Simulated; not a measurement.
Task: Name a neutral molecule of C, F, O and H with LUMO energy (PBE0/def2-TZVPP) between 0.85 and 1.15 eV and LUMO energy (B3LYP/def2-TZVPP) between 0.55 and 0.85 eV (PBE0-D4/def2-TZVP geometry).

Result: `C=C(O)F` (1.01 eV, 0.58 eV); `O/C=C\F` (0.90 eV, 0.60 eV); `CC(O)F` (1.04 eV, 0.62 eV); `CO/C=C/F` (0.90 eV, 0.61 eV); `FC1COC1` (1.15 eV, 0.82 eV); `OC1(F)CC1` (1.13 eV, 0.72 eV). Other molecules can fit too; these were computed, each in one conformer that needn't be the lowest.

B3LYP here is the variant with VWN-RPA as its local correlation; programs differ in this.

Wall times of runs on species here: PBE0-D4/def2-TZVP vibrational analysis (3 runs), 56 s to 3.9 min each. They ran on 2 threads of various Arm Neoverse and Intel Xeon processors. Shared hosts; development build.
